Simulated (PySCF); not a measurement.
**One shape, several levels: LiF (SMILES [Li][F])**

We compute a comparison of 6 runs (HF/STO-3G, PBE0/def2-SVP, B3LYP/6-31G*, M06-2X/6-31G*, PBE0/cc-pVTZ, MP2/6-311+G**) of LiF. The job is set up through a Python script.

The results are computed with PySCF 2.14.0.

## Step 1: Starting point

LiF: 2 atoms, total charge 0, spin state singlet. As SMILES, `[Li][F]`. The coordinates come from a PBE0-D4/def2-TZVP relaxation.

Bond lengths: Li1–F2 1.560 Å.

## Step 2: Energy and gradient at HF/STO-3G (run 1)

The input, run.py:

```python
import pyscf.grad
from pyscf import gto

mol = gto.M(
    atom=[
    ('Li', (-0.664430, 0.218370, -0.344950)),
    ('F', (0.664430, -0.218370, 0.344950)),
],
    max_memory=1860,
    basis='sto-3g',
    charge=0,
    verbose=4,
)

myscf = mol.RHF()
myscf.conv_tol = 1e-10
myscf.kernel()
if not myscf.converged:
    myscf = myscf.newton().run(myscf.mo_coeff, myscf.mo_occ)

e_final = myscf.e_tot
print('E(%s) = %.9f' % ('HF', e_final))
grad = myscf.Gradients().kernel()
dip = myscf.dip_moment()
pop, q = myscf.mulliken_pop()
```

On the command line:

```
$ OMP_NUM_THREADS=1 python run.py
```

What it wrote:

```text
PySCF version 2.14.0

[INPUT] num. atoms = 2
[INPUT] num. electrons = 12
[INPUT] charge = 0
[INPUT] spin (= nelec alpha-beta = 2S) = 0
[INPUT] symmetry False subgroup None
[INPUT] Mole.unit = angstrom
[INPUT] Symbol           X                Y                Z      unit          X                Y                Z       unit  Magmom
[INPUT]  1 Li    -0.664430000000   0.218370000000  -0.344950000000 AA   -1.255590728945   0.412659493821  -0.651861026669 Bohr   0.0
[INPUT]  2 F      0.664430000000  -0.218370000000   0.344950000000 AA    1.255590728945  -0.412659493821   0.651861026669 Bohr   0.0

nuclear repulsion = 9.16077000317183
number of shells = 6
number of NR pGTOs = 30
number of NR cGTOs = 10
basis = sto-3g
ecp = {}

******** <class 'pyscf.scf.hf.RHF'> ********
method = RHF
initial guess = minao
damping factor = 0
level_shift factor = 0
DIIS = <class 'pyscf.scf.diis.CDIIS'>
diis_start_cycle = 1
diis_space = 8
diis_damp = 0
SCF conv_tol = 1e-10
SCF conv_tol_grad = None
SCF max_cycles = 50
direct_scf = True
direct_scf_tol = 1e-13
Set gradient conv threshold to 1e-05
Initial guess from minao.
init E= -104.952315583353
  HOMO = -0.610416288553167  LUMO = -0.0342284735684214  gap/eV = 15.67887
cycle= 1 E= -105.244835651925  delta_E= -0.293  |g|= 0.381  |ddm|= 1.32
  HOMO = -0.112598097676497  LUMO = 0.0575993408299613  gap/eV = 4.63131
cycle= 2 E= -105.289885340486  delta_E= -0.045  |g|= 0.442  |ddm|= 1.38
  HOMO = -0.30571566778568  LUMO = 0.0775432179275129  gap/eV = 10.42901
cycle= 3 E= -105.362843362392  delta_E= -0.073  |g|= 0.00993  |ddm|= 0.542
  HOMO = -0.3421052254716  LUMO = 0.0810674649158389  gap/eV = 11.51512
cycle= 4 E= -105.362945330789  delta_E= -0.000102  |g|= 0.00303  |ddm|= 0.027
  HOMO = -0.340039066901136  LUMO = 0.081044016339117  gap/eV = 11.45825
cycle= 5 E= -105.362958517325  delta_E= -1.32e-05  |g|= 0.000548  |ddm|= 0.0123
  HOMO = -0.339044890491815  LUMO = 0.0809531270268571  gap/eV = 11.42873
cycle= 6 E= -105.362958805467  delta_E= -2.88e-07  |g|= 8.41e-05  |ddm|= 0.00174
  HOMO = -0.338888725706639  LUMO = 0.0809385591973688  gap/eV = 11.42408
cycle= 7 E= -105.362958810474  delta_E= -5.01e-09  |g|= 1.09e-05  |ddm|= 0.000217
  HOMO = -0.338869610856686  LUMO = 0.080936987066792  gap/eV = 11.42352
cycle= 8 E= -105.362958810681  delta_E= -2.07e-10  |g|= 4.58e-06  |ddm|= 5.85e-05
  HOMO = -0.338877919897406  LUMO = 0.0809379908861719  gap/eV = 11.42377
cycle= 9 E= -105.362958810698  delta_E= -1.76e-11  |g|= 8.01e-08  |ddm|= 1.79e-05
  HOMO = -0.338877975708487  LUMO = 0.0809379914712203  gap/eV = 11.42377
Extra cycle  E= -105.362958810698  delta_E= 2.84e-14  |g|= 4.65e-08  |ddm|= 2.06e-07
converged SCF energy = -105.362958810698
E(HF) = -105.362958811

******** <class 'pyscf.grad.rhf.Gradients'> for <class 'pyscf.scf.hf.RHF'> ********
unit = Eh/Bohr
--------------- RHF gradients ---------------
         x                y                z
0 Li    -0.0515477057     0.0169415476    -0.0267618576
1 F     0.0515477057    -0.0169415476     0.0267618576
----------------------------------------------
Dipole moment(X, Y, Z, Debye): -3.05949,  1.00552, -1.58838
 ** Mulliken pop  **
pop of  0 Li 1s           1.98525
pop of  0 Li 2s           0.12899
pop of  0 Li 2px          0.16472
pop of  0 Li 2py          0.25488
pop of  0 Li 2pz          0.23856
pop of  1 F 1s            1.99883
pop of  1 F 2s            1.92942
pop of  1 F 2px           1.80444
pop of  1 F 2py           1.74179
pop of  1 F 2pz           1.75313
 ** Mulliken atomic charges  **
charge of    0Li =      0.22761
charge of    1F =     -0.22761
```

It took 0.58 s on 1 thread of Arm Neoverse V2, shared host; peak memory 0.12 GiB.

## Step 3: Energy and gradient at PBE0/def2-SVP (run 2)

The input, calc.py:

```python
# [Li][F]
from pyscf import gto, dft

mol = gto.M(
    atom='Li -0.664430 0.218370 -0.344950; F 0.664430 -0.218370 0.344950',
    basis='def2-svp',
    max_memory=1860,
    verbose=4,
    charge=0,
)

calc0 = dft.RKS(mol, xc='pbe0')
calc0.conv_tol = 1e-10
calc0.grids.level = 5
calc0.kernel()
if not calc0.converged:
    calc0 = calc0.newton().run(calc0.mo_coeff, calc0.mo_occ)

e_final = calc0.e_tot
print(f'total energy: {e_final:.8f} hartree')
grad = calc0.nuc_grad_method().kernel()
calc0.analyze()
```

On the command line:

```
$ OMP_NUM_THREADS=1 python calc.py
```

What it wrote:

```text
PySCF version 2.14.0

[INPUT] num. atoms = 2
[INPUT] num. electrons = 12
[INPUT] charge = 0
[INPUT] spin (= nelec alpha-beta = 2S) = 0
[INPUT] symmetry False subgroup None
[INPUT] Mole.unit = angstrom
[INPUT] Symbol           X                Y                Z      unit          X                Y                Z       unit  Magmom
[INPUT]  1 Li    -0.664430000000   0.218370000000  -0.344950000000 AA   -1.255590728945   0.412659493821  -0.651861026669 Bohr   0.0
[INPUT]  2 F      0.664430000000  -0.218370000000   0.344950000000 AA    1.255590728945  -0.412659493821   0.651861026669 Bohr   0.0

nuclear repulsion = 9.16077000317183
number of shells = 11
number of NR pGTOs = 40
number of NR cGTOs = 23
basis = def2-svp
ecp = {}

[... 49 lines left out ...]
total energy: -107.21161621 hartree
[... 11 lines left out ...]
Nuclear Repulsion Energy =               9.160770003171827
[... 1 line left out ...]
Two-electron Energy =                   52.954496653478031
[... 1 line left out ...]
DFT Exchange-Correlation Energy =      -12.335935009962487
[... 3 lines left out ...]
MO #2   energy= -1.99489258754332  occ= 2
[... 1 line left out ...]
MO #4   energy= -0.28251960894358  occ= 2
[... 1 line left out ...]
MO #6   energy= -0.267571482835088 occ= 2
[... 1 line left out ...]
MO #8   energy= 0.0626490582309476 occ= 0
[... 1 line left out ...]
MO #10  energy= 0.0774695255934734 occ= 0
[... 1 line left out ...]
MO #12  energy= 0.561460028181306  occ= 0
MO #13  energy= 0.561460161371603  occ= 0
MO #14  energy= 0.67818446577924   occ= 0
MO #15  energy= 1.34167075316692   occ= 0
MO #16  energy= 1.34167239117211   occ= 0
MO #17  energy= 1.35544541581104   occ= 0
MO #18  energy= 1.60305771372384   occ= 0
MO #19  energy= 3.24642547897439   occ= 0
MO #20  energy= 3.24642575667735   occ= 0
MO #21  energy= 3.25212434670546   occ= 0
MO #22  energy= 3.25212545808236   occ= 0
MO #23  energy= 3.31349071116844   occ= 0
 ** Mulliken pop on meta-lowdin orthogonal AOs  **
 ** Mulliken pop  **
pop of  0 Li 1s           1.99895
pop of  0 Li 2s           0.06180
pop of  0 Li 3s           0.00452
pop of  0 Li 2px          0.01550
pop of  0 Li 2py          0.04476
pop of  0 Li 2pz          0.03946
pop of  0 Li 3px          0.01161
pop of  0 Li 3py          0.00781
pop of  0 Li 3pz          0.00850
pop of  1 F 1s            1.99997
pop of  1 F 2s            1.94356
pop of  1 F 3s            0.00289
pop of  1 F 2px           1.96076
pop of  1 F 2py           1.94247
pop of  1 F 2pz           1.94578
pop of  1 F 3px           0.00318
pop of  1 F 3py           0.00373
pop of  1 F 3pz           0.00363
pop of  1 F 3dxy          0.00026
pop of  1 F 3dyz          0.00009
pop of  1 F 3dz^2         0.00016
pop of  1 F 3dxz          0.00033
pop of  1 F 3dx2-y2       0.00028
 ** Mulliken atomic charges  **
charge of    0Li =      0.80708
charge of    1F =     -0.80708
Dipole moment(X, Y, Z, Debye): -4.80364,  1.57875, -2.49389
```

Wall time 1.6 s (1 thread of Arm Neoverse V2, shared host); peak memory 0.3 GiB.

Runs 3 to 5 aren't shown in full; the table further down has their settings and results.

## Step 4: Energy and forces at MP2/6-311+G(d,p) (run 6)

The input, run.py:

```python
import pyscf.grad
from pyscf import gto, scf, mp

system = gto.Mole()
system.atom = 'Li -0.664430 0.218370 -0.344950; F 0.664430 -0.218370 0.344950'
system.verbose = 4
system.spin = 0
system.basis = '6-311+g**'
system.charge = 0
system.max_memory = 1860
system.build()

hf = scf.RHF(system)
hf.conv_tol = 1e-10
hf.kernel()
if not hf.converged:
    hf = hf.newton().run(hf.mo_coeff, hf.mo_occ)

pt = mp.MP2(hf, frozen=1).run()
energy = pt.e_tot
print('E(%s) = %.9f' % ('MP2', energy))
grad = pt.Gradients().kernel()
hf.analyze()
```

On the command line:

```
$ OMP_NUM_THREADS=1 python run.py
```

What it wrote:

```text
PySCF version 2.14.0

[INPUT] num. atoms = 2
[INPUT] num. electrons = 12
[INPUT] charge = 0
[INPUT] spin (= nelec alpha-beta = 2S) = 0
[INPUT] symmetry False subgroup None
[INPUT] Mole.unit = angstrom
[INPUT] Symbol           X                Y                Z      unit          X                Y                Z       unit  Magmom
[INPUT]  1 Li    -0.664430000000   0.218370000000  -0.344950000000 AA   -1.255590728945   0.412659493821  -0.651861026669 Bohr   0.0
[INPUT]  2 F      0.664430000000  -0.218370000000   0.344950000000 AA    1.255590728945  -0.412659493821   0.651861026669 Bohr   0.0

nuclear repulsion = 9.16077000317183
number of shells = 20
number of NR pGTOs = 70
number of NR cGTOs = 44
basis = 6-311+g**
ecp = {}

[... 37 lines left out ...]
converged SCF energy = -106.975034156212
[... 19 lines left out ...]
Two-electron Coulomb Energy =           65.342230515690261
[... 6 lines left out ...]
MO #4   energy= -0.500752794862571 occ= 2
[... 4 lines left out ...]
MO #9   energy= 0.0154967993350294 occ= 0
[... 4 lines left out ...]
MO #14  energy= 0.0920931896586623 occ= 0
[... 4 lines left out ...]
MO #19  energy= 0.410804815166429  occ= 0
[... 4 lines left out ...]
MO #24  energy= 0.58205939375171   occ= 0
[... 4 lines left out ...]
MO #29  energy= 0.716054572220199  occ= 0
[... 4 lines left out ...]
MO #34  energy= 2.32798325087291   occ= 0
[... 4 lines left out ...]
MO #39  energy= 4.4490320880521    occ= 0
[... 4 lines left out ...]
MO #44  energy= 68.9301685889699   occ= 0
[... 10 lines left out ...]
pop of  0 Li 3px          0.00547
pop of  0 Li 3py          0.00291
pop of  0 Li 3pz          0.00337
pop of  0 Li 4px          0.00037
pop of  0 Li 4py          0.00054
pop of  0 Li 4pz          0.00051
pop of  0 Li 5px          0.00295
pop of  0 Li 5py          0.00079
pop of  0 Li 5pz          0.00118
pop of  0 Li 3dxy         0.00123
pop of  0 Li 3dyz         0.00045
pop of  0 Li 3dz^2        0.00100
pop of  0 Li 3dxz         0.00078
pop of  0 Li 3dx2-y2      0.00084
pop of  1 F 1s            1.99999
pop of  1 F 2s            1.94975
pop of  1 F 3s            0.00138
pop of  1 F 4s            0.00022
pop of  1 F 5s            0.00018
pop of  1 F 2px           1.97314
pop of  1 F 2py           1.97688
pop of  1 F 2pz           1.97621
pop of  1 F 3px           0.00457
pop of  1 F 3py           0.00790
pop of  1 F 3pz           0.00729
pop of  1 F 4px           0.00262
pop of  1 F 4py           0.00080
pop of  1 F 4pz           0.00113
pop of  1 F 5px           0.00091
pop of  1 F 5py           0.00048
pop of  1 F 5pz           0.00055
pop of  1 F 3dxy          0.00016
pop of  1 F 3dyz          0.00005
pop of  1 F 3dz^2         0.00010
pop of  1 F 3dxz          0.00019
pop of  1 F 3dx2-y2       0.00016
 ** Mulliken atomic charges  **
charge of    0Li =      0.90466
charge of    1F =     -0.90466
Dipole moment(X, Y, Z, Debye): -5.60596,  1.84244, -2.91043
```

Run time: 1.1 s. Hardware: 1 thread of Arm Neoverse V2, shared host; peak memory 0.18 GiB.

## Step 5: All runs side by side

```csv
run,level,integration grid,frozen core orbitals,energy (Eh),dipole moment (D) of the reference,HOMO energy (eV),LUMO energy (eV),wall time
1,HF/STO-3G,–,–,-105.362959,3.59,-9.22,2.20,0.58 s
2,PBE0/def2-SVP,5,–,-107.211616,5.64,-7.28,-1.06,1.6 s
3,B3LYP/6-31G* (spherical functions),5,–,-107.416726,5.61,-7.15,-1.34,1.9 s
4,M06-2X/6-31G* (spherical functions),5,–,-107.370151,5.86,-9.30,-1.30,2.8 s
5,PBE0/cc-pVTZ,5,–,-107.344091,6.09,-7.89,-1.06,3.6 s
6,MP2/6-311+G**,–,1,-107.218226,6.58,-12.99,-0.29,1.1 s
```

## Step 6: What came out

| quantity | value |
| --- | --- |
| run 6: total energy | -107.21823 Eh |
| run 6: dipole moment (Hartree–Fock density) | 6.58 D |
| run 6: HOMO energy (Hartree–Fock orbitals) | -12.99 eV |
| run 6: LUMO energy (Hartree–Fock orbitals) | -0.29 eV |
| run 6: HOMO–LUMO gap (Hartree–Fock orbitals) | 12.70 eV |
| run 6: correlation energy (1 core orbital frozen) | -243.2 mEh |
| run 6: largest force on an atom | 0.575 eV/Å |

Over runs 1, 2, 3, 4, 5 the dipole moment (its size) runs from 3.59 D (HF/STO-3G) to 6.09 D (PBE0/cc-pVTZ). The two ends differ in method and basis. Over runs 1, 2, 3, 4, 5 the HOMO–LUMO gap runs from 5.81 eV (B3LYP/6-31G*) to 11.42 eV (HF/STO-3G). Totals of different functionals can't be ranked against each other. In run 1 the basis is minimal, so the values are rough. All runs together took 12 s, the longest 3.6 s.
